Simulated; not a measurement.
Input file:

```yaml
crystal:
  periodic: [false, false, false]
  atoms:
    - {symbol: B, position_ang: [0.000000, 0.000000, 0.000000]}
    - {symbol: F, position_ang: [0.000000, 0.000000, 3.298000]}
basis:
  gaussian: {orbitals: 6-31G, fitting: {mean_field: def2-universal-jkfit}}
total_charge: 1
magnetization: {spin_polarized: false, initial_magnetization: 1}
correlation: {active_space: {window: {electrons: 40, orbitals: 30}}}
```

```sh
$ dft run in.yaml --threads 1 --pin off --events-out ev --progress --plain --max-ram 2393MiB
```

How does this run end?

Stopped by an error. The input was made wrong on purpose (impossible active window), so the run isn't a sound calculation of what was asked.
```
152 factors; integrals over basis functions are off by at most 4.0e-3 eV
mean field evaluation 1: about -3338.4514 eV, gradient 8.0e1 eV
mean field evaluation 2: about -3013.6297 eV, gradient 1.6e2 eV
mean field evaluation 4: about -3126.3115 eV, gradient 2.5e2 eV
mean field evaluation 8: about -3342.4399 eV, gradient 6.1e1 eV
mean field evaluation 16: about -3363.1321 eV, gradient 2.5e-1 eV
mean field evaluation 32: about -3363.1614 eV, gradient 4.9e0 eV
mean field evaluation 64: about -3353.2589 eV, gradient 1.1e1 eV
mean field evaluation 96: about -3141.5497 eV, gradient 1.4e2 eV
mean field -3363.24561060 eV, -123.5969964999 hartree, gradient 9.2e-6 eV, S^2 0.750000; 10 other end points of the search recorded, 0 dependent functions left out
reference -3363.24561060 eV, -123.5969964999 hartree; 7, 6 occupied and 11, 12 virtual orbitals, 152 factors
Error: 40 electrons in 30 orbitals form no window around the highest filled level of the reference
```

A run of the calculation behind this (2 atoms in its input) lasted 0.3 s of wall time on one thread of Intel Xeon 6975P-C. The host was shared, so the time is rough. The program was a development build.
